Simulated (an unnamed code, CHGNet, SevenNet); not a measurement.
Zinc-blende MgS (metastable phase): lattice constant a by level of theory

No measured value is used here.

| level (code) | value (Å) |
|---|---|
| CHGNet 0.3.0 (CHGNet) | (withheld) |
| CHGNet-r²SCAN (CHGNet) | 5.658 |
| SevenNet-0 (SevenNet) | 5.697 |
| LDA (unnamed code) | (withheld) |
| PBE (unnamed code) | 5.697 |
| PBEsol (unnamed code) | (withheld) |
| r²SCAN (unnamed code) | 5.662 |
| HSE06 (unnamed code) | 5.663 |
| PBE0 (unnamed code) | 5.661 |

Task: Fill in the missing entries.

Result: 
- CHGNet 0.3.0 (CHGNet), value (Å): 5.692
- LDA (unnamed code), value (Å): 5.594
- PBEsol (unnamed code), value (Å): 5.652

Cutoffs and k meshes differ between the levels. The unnamed code's density-functional and Hartree–Fock values are scalar-relativistic unless marked +SOC, with PAW data made under PBE.

Machine-learned potentials (CHGNet 0.3.0, CHGNet-r²SCAN, SevenNet-0) are trained on DFT data, which may include these solids.
